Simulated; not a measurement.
**What a trial cell of ZrTi3 relaxes into**

Theory: DFT PBE, scalar-relativistic, plane waves, PAW.

The start puts ZrTi3 on the BiF3 (D0_3) structure type (Fm-3m, No. 225), with Zr in place of Bi, Ti in place of F, at a guessed volume.

Input of the last, converged step (default PAW datasets):

```yaml
crystal:
  lattice:
    - [0.0, 3.3369867636, 3.3369867636]
    - [3.3369867636, 0.0, 3.3369867636]
    - [3.3369867636, 3.3369867636, 0.0]
  atoms:
    - { symbol: Zr, position: [0.0, 0.0, 0.0] }
    - { symbol: Ti, position: [0.5, 0.5, 0.5] }
    - { symbol: Ti, position: [0.25, 0.25, 0.25] }
    - { symbol: Ti, position: [0.75, 0.75, 0.75] }
basis:
  ecutwfc: 420
kpoints:
  mp_grid: { grid: [12, 12, 12] }
hamiltonian:
  xc: pbe
scf:
  occupations: { method: gaussian, width: 0.1 }
output:
  forces: true
  stress: true
  eigenvalues: true
relax:
  adjacent_minimum: "off"
  f_tol: 0.01
  max_steps: 80
  cell: { stress_tol: 0.05 }
```

Launched as:

```bash
dft run input.yaml --threads 1 --pin off --max-ram 2560MiB --backend cpu --events-out ev --progress --plain --runs-dir out
```

It took 34 s on 1 thread of Arm Neoverse V2, with other jobs on the host, peak memory 0.44 GiB.

The program printed at the end:

```
SCF converged after 7 iterations
Free energy (F): -11682.325910 eV
Harris-Foulkes:  -11682.325910 eV  (|F-HF|=0.00e0)
Internal energy: -11682.276653 eV  (E = F + TS)
E sigma→0 (E₀):  -11682.301282 eV
Entropy (-TS):   -0.049257 eV (-12.314 meV/atom)
Fermi energy:    13.486567 eV
--- Per-component energies (eV) ---
  E_band       = -556.345732
  E_kinetic    = 1151.735071
  E_local      = -3078.398524  (includes V_loc(G=0)·N_el)
  E_nonlocal   = 106.665900
  E_hartree    = 1207.340340
  E_xc         = -453.990648
  E_vxc        = -556.692823  (∫ρ·V_xc dr)
  E_paw        = -6097.654426  (= ΣΔE_a)
  E_vpaw       = -594.336431  (= ΣTr[D̂ρ^β])
  E_aug_tail   = 0.000396  (compensation charges beyond the density's cutoff)
  E_ewald      = -4517.974762
  E_smearing   = -0.049257  (= −TS)
  E_closure    = 0.000000  (closes the sum)
  Σ components = -11682.325910   (vs F -11682.325910, Δ=0.00e0)
--- Forces (eV/Å), atoms counted from 1 ---
  atom   1  Zr     0.00000000     0.00000000     0.00000000
  atom   2  Ti     0.00000000     0.00000000     0.00000000
  atom   3  Ti     0.00000000     0.00000000     0.00000000
  atom   4  Ti     0.00000000     0.00000000     0.00000000
  max |Σ_I F_I| component: 9.25e-18 eV/Å
--- Stress (GPa, compression-positive) ---
       -0.001987       0.000000       0.000000
        0.000000      -0.001987       0.000000
        0.000000       0.000000      -0.001987
  P = ⅓ Tr σ = -0.0020 GPa (-0.020 kbar)
--- Relaxed structure (3 steps of the walk, 2 accepted, 1 SCFs on fresh bases) ---
  F+E_penalty+E_count = -11682.32591010 eV   max|allowed force component| = 3.469e-17 eV/Å   (the final SCF, on the basis selected at the relaxed cell)
  cell:  # Å, volume = 74.5523 Å³
    - [0.000000, 3.340492, 3.340492]
    - [3.340492, 0.000000, 3.340492]
    - [3.340492, 3.340492, 0.000000]
  atoms:
    - { symbol: Zr, position: [0.000000, 0.000000, 0.000000] }
    - { symbol: Ti, position: [0.5, 0.5, 0.5] }
    - { symbol: Ti, position: [0.25, 0.25, 0.25] }
    - { symbol: Ti, position: [0.75, 0.75, 0.75] }
```

Total energies depend on the potentials used, so only differences within one code and one set of settings carry meaning.

The result has space group Fm-3m (No. 225). Zr has 8 Ti at 2.89 Å and 6 Ti at 3.34 Å; Ti on Wyckoff site b (1 atom of the primitive cell) is coordinated by 8 Ti at 2.89 Å and 6 Zr at 3.34 Å; around Ti on Wyckoff site c (2 atoms of the primitive cell) lie 4 Ti at 2.89 Å, 4 Zr at 2.89 Å and 6 Ti at 3.34 Å.

Against the elements it lies at 0.13 eV/atom. The zero of energy is the elements' standard structures at the same level; no fitted shifts are applied.

For metals, differences of a few meV/atom aren't resolved.

Symmetry constrained the relaxation, so the result can be a saddle point.